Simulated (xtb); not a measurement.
# [C5H7]+ (SMILES C=C1[CH+]CC1) at GFN2-xTB

Aim: the energy change on altering one bond length of [C5H7]+ at GFN2-xTB, from 2 runs. 

The calculation is run with xtb 6.7.1.

2 further runs of the same task are left out: 2 set aside as unsound or not needed.

## (1) The structure to begin with

The species is [C5H7]+ (12 atoms), meant as a singlet with charge +1. As SMILES, `C=C1[CH+]CC1`. Geometry: relaxed at GFN2-xTB.

Bond lengths: C1–C2 1.352 Å, C2–C3 1.414 Å, C3–C4 1.449 Å, C2–C5 1.512 Å, C4–C5 1.544 Å, C1–H6 1.081 Å, C1–H7 1.081 Å, C3–H8 1.079 Å, C4–H9 1.097 Å, C4–H10 1.097 Å, C5–H11 1.087 Å, C5–H12 1.087 Å. Some angles: C1–C2–C3 132.6°, C1–C2–C5 135.7°, C3–C2–C5 91.7°, C2–C3–C4 93.3°, C3–C4–C5 89.1°, C2–C5–C4 85.9°, C2–C1–H6 121.4°, C2–C1–H7 121.3°, C2–C3–H8 133.5°, C4–C3–H8 133.2°.

## (2) Energy and gradient at GFN2-xTB

File in.coord:

```
$coord angs
     0.2277900     1.2905200     1.4853000  C
     0.0436400     0.3911400     0.4930800  C
    -0.7861300    -0.7482200     0.3754700  C
    -0.3172500    -1.0562600    -0.9600300  C
     0.6076500     0.1777200    -0.8934600  C
    -0.3151600     1.2193100     2.4176100  H
     0.9248100     2.1098400     1.3780900  H
    -1.5050800    -1.2145200     1.0319700  H
    -1.0957900    -1.0663900    -1.7329000  H
     0.1605300    -2.0385200    -1.0649100  H
     0.3813200     0.9689900    -1.6040000  H
     1.6736700    -0.0336000    -0.9262300  H
$end
```

Run with:

```sh
$ xtb in.coord --gfn 2 --grad -c 1 > run.log 2> xtb.err
```

Log:

```text
* xtb version 6.7.1
[...]
          :  # basis functions                  27          :
[...]
          :  # electrons                        26          :
[...]
          :  Hamiltonian                  GFN2-xTB          :
[...]
          :  net charge                          1          :
          :  unpaired electrons                  0          :
[...]
   *** convergence criteria satisfied after 11 iterations ***
[...]
         ::                     SUMMARY                     ::
         :::::::::::::::::::::::::::::::::::::::::::::::::::::
         :: total energy             -13.722281933344 Eh    ::
         :: gradient norm              0.000305438666 Eh/a0 ::
         :: HOMO-LUMO gap              2.013079425306 eV    ::
         ::.................................................::
         :: SCC energy               -13.965066366734 Eh    ::
         :: -> isotropic ES            0.099030947286 Eh    ::
         :: -> anisotropic ES         -0.018358040975 Eh    ::
         :: -> anisotropic XC          0.016311324154 Eh    ::
         :: -> dispersion             -0.005101377366 Eh    ::
         :: repulsion energy           0.242784433390 Eh    ::
         :: add. restraining           0.000000000000 Eh    ::
         :: total charge               1.000000000000 e     ::
         :::::::::::::::::::::::::::::::::::::::::::::::::::::
[...]
        13        2.0000           -0.6386911             -17.3797 (HOMO)
        14                         -0.5647118             -15.3666 (LUMO)
[...]
     #   Z          covCN         q      C6AA      α(0)
     1   6 C        2.834    -0.004    28.106     8.688
     2   6 C        3.261     0.064    25.433     8.147
     3   6 C        3.179     0.073    25.962     8.319
     4   6 C        4.124    -0.068    21.709     6.618
     5   6 C        4.092    -0.080    21.947     6.654
     6   1 H        0.925     0.145     1.426     1.867
     7   1 H        0.926     0.150     1.392     1.845
     8   1 H        0.926     0.134     1.508     1.920
     9   1 H        0.924     0.178     1.219     1.727
    10   1 H        0.924     0.178     1.216     1.724
    11   1 H        0.925     0.115     1.654     2.011
    12   1 H        0.925     0.115     1.656     2.013
[...]
     #   Z sym  total        # sym  WBO       # sym  WBO       # sym  WBO
 ---------------------------------------------------------------------------
     1   6 C    3.869 --     2 C    1.621     7 H    0.956     6 H    0.954
                             3 C    0.188
     2   6 C    3.978 --     1 C    1.621     3 C    1.301     5 C    1.005
     3   6 C    3.844 --     2 C    1.301     4 C    1.214     8 H    0.951
                             1 C    0.188
     4   6 C    3.984 --     3 C    1.214     5 C    0.999     9 H    0.848
                            10 H    0.847
     5   6 C    3.973 --     2 C    1.005     4 C    0.999    12 H    0.952
                            11 H    0.952
     6   1 H    0.979 --     1 C    0.954
     7   1 H    0.977 --     1 C    0.956
     8   1 H    0.982 --     3 C    0.951
     9   1 H    0.968 --     4 C    0.848
[...]
molecular dipole:
                 x           y           z       tot (Debye)
 q only:       -0.229      -0.172       0.184
   full:       -0.329      -0.244       0.268       1.243
molecular quadrupole (traceless):
[...]
          | TOTAL ENERGY              -13.722281933344 Eh   |
          | GRADIENT NORM               0.000305438666 Eh/α |
          | HOMO-LUMO GAP               2.013079425306 eV   |
           -------------------------------------------------
[...]
```

Standard error:

```text
normal termination of xtb
```

Run time: 0.034 s. Hardware: 1 thread of Intel Xeon 6975P-C (Granite Rapids), shared host.

## (3) The distorted shape

File coord:

```
$coord angs
     0.8793220     1.3759710     0.3665410  C
     0.6951720     0.4765910    -0.6256790  C
    -0.1345980    -0.6627690    -0.7432890  C
     0.3342820    -0.9708090    -2.0787890  C
     1.2591820     0.2631710    -2.0122190  C
    -0.3151600     1.2193100     2.4176100  H
     1.5763420     2.1952910     0.2593310  H
    -0.8535480    -1.1290690    -0.0867890  H
    -0.4442580    -0.9809390    -2.8516590  H
     0.8120620    -1.9530690    -2.1836690  H
     1.0328520     1.0544410    -2.7227590  H
     2.3252020     0.0518510    -2.0449890  H
$end
```

Run with:

```sh
$ xtb coord --chrg 1 -u 0 --grad --parallel 1 > out.txt 2> xtb.err
```

Log:

```text
* xtb version 6.7.1
[...]
          :  # basis functions                  27          :
[...]
          :  # electrons                        26          :
[...]
          :  Hamiltonian                  GFN2-xTB          :
[...]
          :  net charge                          1          :
          :  unpaired electrons                  0          :
[...]
   *** convergence criteria satisfied after 14 iterations ***
[...]
         ::                     SUMMARY                     ::
         :::::::::::::::::::::::::::::::::::::::::::::::::::::
         :: total energy             -13.558073597701 Eh    ::
         :: gradient norm              0.058891721666 Eh/a0 ::
         :: HOMO-LUMO gap              0.861562300839 eV    ::
         ::.................................................::
         :: SCC energy               -13.782851702974 Eh    ::
         :: -> isotropic ES            0.093379182143 Eh    ::
         :: -> anisotropic ES         -0.016753304379 Eh    ::
         :: -> anisotropic XC          0.016431946136 Eh    ::
         :: -> dispersion             -0.005197730525 Eh    ::
         :: repulsion energy           0.224778105273 Eh    ::
         :: add. restraining           0.000000000000 Eh    ::
         :: total charge               1.000000000000 e     ::
         :::::::::::::::::::::::::::::::::::::::::::::::::::::
[...]
        13        2.0000           -0.5823780             -15.8473 (HOMO)
        14        0.0000           -0.5507162             -14.9858 (LUMO)
[...]
     #   Z          covCN         q      C6AA      α(0)
     1   6 C        1.909    -0.015    31.507     9.065
     2   6 C        3.261     0.066    25.404     8.142
     3   6 C        3.179     0.069    26.063     8.335
     4   6 C        4.124    -0.067    21.686     6.614
     5   6 C        4.092    -0.068    21.708     6.618
     6   1 H        0.000     0.183     2.963     3.147
     7   1 H        0.926     0.147     1.409     1.856
     8   1 H        0.926     0.129     1.542     1.942
     9   1 H        0.924     0.166     1.289     1.775
    10   1 H        0.924     0.167     1.286     1.773
    11   1 H        0.925     0.112     1.682     2.028
    12   1 H        0.925     0.111     1.685     2.030
[...]
     #   Z sym  total        # sym  WBO       # sym  WBO       # sym  WBO
 ---------------------------------------------------------------------------
     1   6 C    3.700 --     2 C    1.616     7 H    0.940     6 H    0.806
                             3 C    0.196
     2   6 C    3.978 --     1 C    1.616     3 C    1.341     5 C    0.940
     3   6 C    3.861 --     2 C    1.341     4 C    1.190     8 H    0.951
                             1 C    0.196
     4   6 C    3.985 --     3 C    1.190     5 C    0.999     9 H    0.861
                            10 H    0.860
     5   6 C    3.973 --     4 C    0.999    12 H    0.952    11 H    0.952
                             2 C    0.940
     6   1 H    0.962 --     1 C    0.806
     7   1 H    0.978 --     1 C    0.940
     8   1 H    0.983 --     3 C    0.951
     9   1 H    0.972 --     4 C    0.861
[...]
molecular dipole:
                 x           y           z       tot (Debye)
 q only:        0.786       0.092      -1.365
   full:        0.764       0.024      -1.424       4.107
molecular quadrupole (traceless):
[...]
          | TOTAL ENERGY              -13.558073597701 Eh   |
          | GRADIENT NORM               0.058891721666 Eh/α |
          | HOMO-LUMO GAP               0.861562300839 eV   |
           -------------------------------------------------
[...]
```

Standard error:

```text
normal termination of xtb
```

It took 0.03 s on 1 thread of Intel Xeon 6975P-C (Granite Rapids), shared host.

## (4) Outcome

Level: GFN2-xTB.

| quantity | value |
| --- | --- |
| first shape: total energy | -13.72228 Eh |
| first shape: HOMO energy | -17.38 eV |
| first shape: LUMO energy | -15.37 eV |
| first shape: HOMO–LUMO gap | 2.01 eV |
| first shape: dispersion energy | -13.39 kJ/mol |
| first shape: largest force on an atom | 0.008 eV/Å |
| first shape: mean polarisability (D4 model) | 51.5 bohr³ |
| distorted shape: total energy | -13.55807 Eh |
| distorted shape: HOMO energy | -15.85 eV |
| distorted shape: LUMO energy | -14.99 eV |
| distorted shape: HOMO–LUMO gap | 0.86 eV |
| distorted shape: dispersion energy | -13.65 kJ/mol |
| distorted shape: largest force on an atom | 2.268 eV/Å |
| distorted shape: mean polarisability (D4 model) | 53.3 bohr³ |
| energy change with the C1–H6 bond stretched from 1.081 to 2.379 Å | 4.468 eV |

In words: With the C1–H6 bond stretched from 1.081 to 2.379 Å the energy rises by 4.47 eV (103 kcal/mol).
